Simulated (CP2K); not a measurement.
# SiH2O (oxosilane): PM6

What is the vertical ionisation energy of SiH2O (oxosilane) at PM6? 

Program for the calculation: CP2K 2026.2.

1 further run of the same task is left out (it didn't finish). Runs told in other sessions of the task aren't counted.

## (1) The system as given

SiH2O has 4 atoms, charge 0, and is taken as a singlet. SMILES: `O=[SiH2]`. The coordinates come from a PBE0-D4/def2-TZVP relaxation.

Bond lengths: O1–Si2 1.516 Å, Si2–H3 1.485 Å, Si2–H4 1.486 Å. Angles: O1–Si2–H3 124.0°, O1–Si2–H4 124.0°, H3–Si2–H4 111.9°.

## (2) The energy at PM6

Input file qs.inp:

```
&GLOBAL
  PROJECT qs
  RUN_TYPE ENERGY
  PRINT_LEVEL MEDIUM
&END GLOBAL

&FORCE_EVAL
  METHOD Quickstep
  &DFT
    # Quickstep
    &QS
      METHOD PM6
      EPS_DEFAULT 1.0E-10
      &SE
        &COULOMB
          CUTOFF [angstrom] 50
          RC_RANGE [angstrom] 0
        &END COULOMB
        &EXCHANGE
          CUTOFF [angstrom] 50
          RC_RANGE [angstrom] 0
        &END EXCHANGE
      &END SE
    &END QS
    &POISSON
      PERIODIC NONE
      POISSON_SOLVER ANALYTIC
    &END POISSON
    # SCF settings
    &SCF
      SCF_GUESS ATOMIC
      EPS_SCF 1.0E-07
      MAX_SCF 100
      ADDED_MOS 2
      &DIAGONALIZATION
        ALGORITHM STANDARD
      &END DIAGONALIZATION
      &MIXING
        METHOD DIRECT_P_MIXING
        ALPHA 0.4
      &END MIXING
    &END SCF
    # extra output
    &PRINT
      &MOMENTS
        PERIODIC F
        REFERENCE COM
        MAX_MOMENT 1
      &END MOMENTS
      &MO ON
        ENERGIES T
        OCCUPATION_NUMBERS T
        NDIGITS 6
        &EACH
          QS_SCF 0
        &END EACH
        ADD_LAST NUMERIC
      &END MO
      &HIRSHFELD OFF
      &END HIRSHFELD
    &END PRINT
  &END DFT
  # atoms, cell and kinds
  &SUBSYS
    # vacuum box
    &CELL
      ABC 10.7 12.3 12.6
      PERIODIC NONE
    &END CELL
    &COORD
      O     -0.283200     0.413500     1.469500
      Si    -0.006700     0.009800     0.034900
      H      0.439900    -1.346000    -0.376200
      H     -0.150000     0.922700    -1.128300
    &END COORD
    &TOPOLOGY
      &CENTER_COORDINATES
      &END CENTER_COORDINATES
    &END TOPOLOGY
  &END SUBSYS
&END FORCE_EVAL
```

On the command line:

```console
$ OMP_NUM_THREADS=1 cp2k.psmp -i qs.inp > qs.out 2>&1
```

The program printed:

```text
CP2K| version string:                                       CP2K version 2026.2
[...]
 GLOBAL| Method name                                                        CP2K
[...]
 GLOBAL| Run type                                                         ENERGY
[...]
                             - Atoms:                                          4
[...]
                             - Spherical basis functions:                     15
[...]
 Number of electrons:                                                         12
[...]
     1 P_Mix/Diag. 0.40E+00    0.0     0.85492758       -11.9391921991 -1.19E+01
[...]
    19 DIIS/Diag.  0.39E-07    0.0     0.00000008       -14.3711648191 -6.39E-14
  *** SCF run converged in    19 steps ***
  Core-core repulsion energy [eV]:                            268.67705455591931
  Core Hamiltonian energy [eV]:                              -648.17262038039826
  Two-electron integral energy [eV]:                          -23.12743306596931
  Electronic energy [eV]:                                    -659.73633691338284
  Total energy [eV]:                                         -391.05928235746359
  Atomic reference energy [eV]:                               389.85107162601963
  Heat of formation [kcal/mol]:                               -27.86200357097797
[...]
 SE_DIPOLE| Moment [Debye]         -0.76145820       1.11155243       3.94998286
 SE_DIPOLE| Derivative [a.u.]       0.00000000       0.00000000       0.00000000
 ENERGY| Total FORCE_EVAL ( QS ) energy [hartree]            -14.371164819066781
[...]
```

It took 0.76 s on 1 thread of AMD EPYC 9B45 (Zen 5), shared host; peak memory 0.19 GiB.

## (3) The doublet cation, same level

Input file gas.inp:

```
&FORCE_EVAL
  METHOD QUICKSTEP
  &DFT
    CHARGE 1
    MULTIPLICITY 2
    UKS T
    &QS
      METHOD PM6
      EPS_DEFAULT 1.0E-10
      &SE
        &COULOMB
          CUTOFF [angstrom] 50
          RC_RANGE [angstrom] 0
        &END COULOMB
        &EXCHANGE
          CUTOFF [angstrom] 50
          RC_RANGE [angstrom] 0
        &END EXCHANGE
      &END SE
    &END QS
    &POISSON
      PERIODIC NONE
      POISSON_SOLVER ANALYTIC
    &END POISSON
    &SCF
      SCF_GUESS ATOMIC
      EPS_SCF 1.0E-07
      MAX_SCF 40
      &OT
        MINIMIZER CG
        PRECONDITIONER FULL_SINGLE_INVERSE
      &END OT
      &OUTER_SCF
        EPS_SCF 1.0E-07
        MAX_SCF 10
      &END OUTER_SCF
    &END SCF
    &PRINT
      &MOMENTS
        PERIODIC F
        REFERENCE COM
        MAX_MOMENT 1
      &END MOMENTS
      &MO_CUBES
        NLUMO 3
        NHOMO -1
        WRITE_CUBE F
      &END MO_CUBES
      &HIRSHFELD OFF
      &END HIRSHFELD
    &END PRINT
  &END DFT
  &SUBSYS
    &CELL
      ABC 10.7 12.3 12.6
      PERIODIC NONE
    &END CELL
    &COORD
      O     -0.283200     0.413500     1.469500
      Si    -0.006700     0.009800     0.034900
      H      0.439900    -1.346000    -0.376200
      H     -0.150000     0.922700    -1.128300
    &END COORD
    &TOPOLOGY
      &CENTER_COORDINATES
      &END CENTER_COORDINATES
    &END TOPOLOGY
  &END SUBSYS
&END FORCE_EVAL

&GLOBAL
  PROJECT gas
  RUN_TYPE ENERGY
  PRINT_LEVEL MEDIUM
&END GLOBAL
```

On the command line:

```console
$ OMP_NUM_THREADS=1 cp2k.psmp -i gas.inp -o gas.out
```

The program printed:

```text
CP2K| version string:                                       CP2K version 2026.2
[...]
 GLOBAL| Method name                                                        CP2K
[...]
 GLOBAL| Run type                                                         ENERGY
[...]
                             - Atoms:                                          4
[...]
                             - Spherical basis functions:                     15
[...]
 Number of electrons:                                                          6
[...]
     1 OT CG       0.80E-01    0.0     0.23229830       -12.2518215185 -1.23E+01
[...]
    22 OT CG       0.52E+00    0.0     0.00000009       -13.9781426631 -1.55E-12
  *** SCF run converged in    22 steps ***
  Core-core repulsion energy [eV]:                            268.67705455591931
  Core Hamiltonian energy [eV]:                              -599.38376042730613
  Two-electron integral energy [eV]:                          -99.31579947318113
  Electronic energy [eV]:                                    -649.04166016389672
  Total energy [eV]:                                         -380.36460560797735
  Atomic reference energy [eV]:                               389.85107162601963
  Heat of formation [kcal/mol]:                               218.76312069730986
[...]
 SE_DIPOLE| Moment [Debye]         -0.46122327       0.67309218       2.39258503
 SE_DIPOLE| Derivative [a.u.]       0.00000000       0.00000000       0.00000000
 *** WARNING in qs_scf_post_se.F:140 :: Printing of MO cube files not ***
 *** implemented for Semi-Empirical method.                           ***
 ENERGY| Total FORCE_EVAL ( QS ) energy [hartree]            -13.978142663124151
[...]
```

Wall time 1.5 s (1 thread of AMD EPYC 9B45 (Zen 5), shared host); peak memory 0.19 GiB.

## (4) Results

Level: PM6.

| quantity | value |
| --- | --- |
| singlet SiH2O: total energy | -14.37116 Eh |
| singlet SiH2O: dipole moment | 4.17 D |
| singlet SiH2O: HOMO energy | -11.33 eV |
| singlet SiH2O: LUMO energy | -1.23 eV |
| singlet SiH2O: HOMO–LUMO gap | 10.10 eV |
| singlet SiH2O: heat of formation | -27.9 kcal/mol |
| doublet cation: total energy | -13.97814 Eh |
| doublet cation: heat of formation | 218.8 kcal/mol |
| vertical ionisation energy (to the doublet cation) | 10.695 eV |

What this shows: The vertical ionisation energy comes to 10.69 eV (247 kcal/mol).
